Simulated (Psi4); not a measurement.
# HF (hydrogen fluoride): wB97X-D/def2-SVP (sweep point 3)

Aim: the vertical electron affinity of HF (hydrogen fluoride) at wB97X-D/def2-SVP (sweep point 3), from 2 runs. 

The calculation is run with Psi4 1.11.

4 further runs of the same task are left out: 4 set aside as unsound or not needed.

## 1. The structure to begin with

HF has 2 atoms, charge 0, and is taken as a singlet. SMILES: `F`. The shape is that of a PBE0-D4/def2-TZVP optimisation.

Bond lengths: F1–H2 0.920 Å.

## 2. A single-point energy at wB97X-D/def2-SVP (sweep point 3)

Input file fh.inp:

```
memory 1.6 GB

molecule {
  0 1
  F     -0.390000     0.144600    -0.196400
  H      0.390000    -0.144600     0.196400
  symmetry c1
}

set basis def2-SVP
set puream true
set scf_type pk
set dft_radial_points 35
set dft_spherical_points 110

energy("wb97x-d")
```

The run is started by

```sh
$ psi4 -i fh.inp -o fh.out -n 1
```

fh.out:

```text
[...]
  Running in c1 symmetry.
[...]
  Nuclear repulsion =    5.176952311050555
[...]
  Multiplicity = 1
[...]
  Nalpha       = 5
  Nbeta        = 5
[...]
    Number of basis functions: 19
[...]
   @RKS iter   1:  -100.28109968489115   -2.40577e-01   1.99752e-02 ADIIS/DIIS
[...]
   @RKS iter   7:  -100.32991233930498   -9.44326e-10   1.98641e-07 DIIS
[...]
    Orbital Energies [Eh]
    ---------------------
    Doubly Occupied:
       1A    -24.781800     2A     -1.258099     3A     -0.614874
       4A     -0.477193     5A     -0.477193
[...]
  @RKS Final Energy:  -100.32991233930498
   => Energetics <=
    Nuclear Repulsion Energy =              5.1769523110505551
    One-Electron Energy =                -150.5677513070042153
    Two-Electron Energy =                  52.7205875091062524
    DFT Exchange-Correlation Energy =      -7.6597002465944000
    Empirical Dispersion Energy =          -0.0000006058631474
    VV10 Nonlocal Energy =                  0.0000000000000000
    Total Energy =                       -100.3299123393049683
[...]
 Multipole Moments:
 ------------------------------------------------------------------------------------
     Multipole            Electronic (a.u.)      Nuclear  (a.u.)        Total (a.u.)
 ------------------------------------------------------------------------------------
 L = 1.  Multiply by 2.5417464519 to convert [e a0] to [Debye]
 Dipole X            :          0.0000000           -0.0000000            0.0000000
 Dipole Y            :          0.0000000            0.0000000            0.0000000
 Dipole Z            :         -0.1256443            0.8627082            0.7370639
 Magnitude           :                                                    0.7370639
[...]
```

Run time: 2.4 s. Hardware: 1 thread of Intel Xeon Platinum 8488C (Sapphire Rapids), shared host; peak memory 0.19 GiB.

## 3. The doublet anion at the same level

Input file input.inp:

```
memory 1600 mb

molecule {
  -1 2
  F     -0.390000     0.144600    -0.196400
  H      0.390000    -0.144600     0.196400
  symmetry c1
}

set basis def2-SVP
set reference uks
set puream true
set scf_type pk
set dft_radial_points 35
set dft_spherical_points 110
set maxiter 100

e_tot, wfn = energy("wb97x-d", return_wfn=True)
```

The run is started by

```sh
$ psi4 -i input.inp -o input.out -n 1
```

input.out:

```text
[...]
  Running in c1 symmetry.
[...]
  Nuclear repulsion =    5.176952311050555
[...]
  Multiplicity = 2
[...]
  Nalpha       = 6
  Nbeta        = 5
[...]
    Number of basis functions: 19
[...]
   @UKS iter   1:  -100.08877816341041   -4.82555e-02   2.57586e-02 ADIIS/DIIS
[...]
   @UKS iter   8:  -100.17254819227907   -6.17874e-10   1.98552e-07 DIIS
[...]
   @S^2 Observed:                7.503149964E-01
[...]
    Orbital Energies [Eh]
    ---------------------
    Alpha Occupied:
       1A    -24.418329     2A     -0.908327     3A     -0.277087
       4A     -0.137995     5A     -0.137995     6A      0.187293
    Alpha Virtual:
       7A      1.018207     8A      1.518378     9A      1.544642
      10A      1.544642    11A      1.765112    12A      1.925757
      13A      1.925757    14A      2.756118    15A      3.529724
      16A      3.529751    17A      3.852077    18A      3.852077
      19A      4.679923
    Beta Occupied:
[...]
  @UKS Final Energy:  -100.17254819227907
   => Energetics <=
    Nuclear Repulsion Energy =              5.1769523110505551
    One-Electron Energy =                -153.8888701309502665
    Two-Electron Energy =                  56.3223939864342782
    DFT Exchange-Correlation Energy =      -7.7830237529504744
    Empirical Dispersion Energy =          -0.0000006058631474
    VV10 Nonlocal Energy =                  0.0000000000000000
    Total Energy =                       -100.1725481922790664
[...]
 Multipole Moments:
 ------------------------------------------------------------------------------------
     Multipole            Electronic (a.u.)      Nuclear  (a.u.)        Total (a.u.)
 ------------------------------------------------------------------------------------
 L = 1.  Multiply by 2.5417464519 to convert [e a0] to [Debye]
 Dipole X            :         -0.0000000           -0.0000000           -0.0000000
 Dipole Y            :         -0.0000000            0.0000000           -0.0000000
 Dipole Z            :         -2.0341597            0.8627082           -1.1714515
 Magnitude           :                                                    1.1714515
[...]
```

It took 2.9 s on 1 thread of Intel Xeon Platinum 8488C (Sapphire Rapids), shared host; peak memory 0.19 GiB.

## 4. What came out

Level: wB97X-D/def2-SVP (sweep point 3).

```
                                         quantity          value
                         singlet HF: total energy  -100.32991 Eh
                        singlet HF: dipole moment         1.87 D
                          singlet HF: HOMO energy      -12.99 eV
                          singlet HF: LUMO energy        3.79 eV
                        singlet HF: HOMO–LUMO gap       16.77 eV
                    singlet HF: dispersion energy    0.00 kJ/mol
                      doublet anion: total energy  -100.17255 Eh
doublet anion: HOMO energy (highest over α and β)        5.10 eV
 doublet anion: LUMO energy (lowest over α and β)       13.82 eV
                 doublet anion: dispersion energy    0.00 kJ/mol
                              doublet anion: ⟨S²⟩          0.750
vertical electron affinity (to the doublet anion)      -4.282 eV
```

What this shows: The anion lies 4.28 eV (413 kJ/mol) above the neutral: the electron isn't bound at this level, and such a value depends on the basis. Without diffuse functions anions come out too high. The HOMO (doublet anion) lies at positive energy, 5.10 eV; only total energies tell whether the electron is bound.
